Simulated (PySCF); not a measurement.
# CS (SMILES [C-]#[S+]): values from several kinds of calculation

**Molecular properties.** Dipole moment: 1.98 D (CAM-B3LYP/def2-TZVPD, PySCF) [1]. Dipole moment: 2.01 D (PBE/def2-TZVPD, PySCF) [1]. Dipole moment: 1.96 D (PBE0/def2-TZVPD, PySCF) [2]. Dipole moment: 2.00 D (r2SCAN/def2-TZVPD, PySCF) [2]. Highest occupied level: -10.40 eV (CAM-B3LYP/def2-TZVPD, PySCF) [1]. Highest occupied level: -7.37 eV (PBE/def2-TZVPD, PySCF) [1]. Highest occupied level: -8.89 eV (PBE0/def2-TZVPD, PySCF) [2]. Highest occupied level: -7.72 eV (r2SCAN/def2-TZVPD, PySCF) [2]. Mean static polarisability: 28.5 bohr³ (CAM-B3LYP/def2-TZVPD, PySCF) [1]. Mean static polarisability: 29.1 bohr³ (PBE/def2-TZVPD, PySCF) [1]. Mean static polarisability: 28.3 bohr³ (PBE0/def2-TZVPD, PySCF) [2]. Mean static polarisability: 28.3 bohr³ (r2SCAN/def2-TZVPD, PySCF) [2]. Orbital gap: 9.22 eV (CAM-B3LYP/def2-TZVPD, PySCF) [1]. Orbital gap: 3.97 eV (PBE/def2-TZVPD, PySCF) [1]. Orbital gap: 6.53 eV (PBE0/def2-TZVPD, PySCF) [2]. Orbital gap: 4.49 eV (r2SCAN/def2-TZVPD, PySCF) [2].

[1] gas phase, geometry B3LYP-D3(BJ)/def2-TZVPD. [2] gas phase, geometry PBE0-D3(BJ)/def2-TZVPD.

Levels differ between rows, so values are not all on one footing.
